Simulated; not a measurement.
Two structures of CH2Cl2F (charge -1), closed shell, reached by relaxing down either side of one saddle point (PBE0-D4/def2-TZVPD). Energies are electronic, without zero-point energy. Basis: def2-TZVPPD and def2-QZVPPD; cores frozen in the correlated methods. Extrapolation: Hartree–Fock as exp(−7.88 √X), correlation as X^−2.97. First:

```xyz
6
angstrom
Cl -1.0962 -1.5781 0.5525
C -0.2897 -0.2251 -0.2977
F 0.1853 -0.6822 -1.4935
Cl 1.7390 1.7877 1.3979
H 0.5197 0.1754 0.3306
H -1.0581 0.5223 -0.4896
```

Second:

```
6
angstrom
Cl -1.8469 -1.9760 0.6973
C 0.2871 0.2817 -0.1709
F 0.7691 0.3521 -1.4444
Cl 1.0392 1.5953 0.7928
H 0.5420 -0.6709 0.2847
H -0.7905 0.4178 -0.1594
```

(1) Which bonds change from the first to the second?

(2) Give the saddle point's structure and its height above each. (To be estimated.)

The T1 diagnostic stays at or below 0.016. The end structure is not quite a true minimum (one mode of 74i cm⁻¹).

## Answers

(1) [CH₂ClF ([F][CH2][Cl]) + Cl]⁻ → [CH₂ClF ([F][CH2][Cl]) + Cl]⁻; bonds formed: C2–Cl4; bonds broken: Cl1–C2.

(2) Computed: 70.1 kJ/mol above the first and 70.3 kJ/mol above the second (CCSD(T) at an estimated basis limit (MP2 extrapolated from triple and quadruple zeta, plus CCSD(T) − MP2 in triple zeta)).
Cl1  (-1.486, -1.802, 0.041)
C2  (0.015, -0.005, -0.056)
F3  (0.350, -0.109, -1.316)
Cl4  (1.345, 1.846, 0.491)
H5  (0.601, -0.548, 0.657)
H6  (-0.825, 0.617, 0.182)
(Å)

Labels in which every atom is bracketed show which atoms are joined, not bond orders.

For scale, one of the runs: CCSD(T)/def2-TZVPPD, 213 basis functions, launched by `dft run in.yaml --threads 4 --pin off --events-out ev --progress --plain --max-ram 9574MiB`. Hardware: 4 CPU threads of an Arm Neoverse V2, shared host. Wall time 56 s; peak host memory 3 GiB.
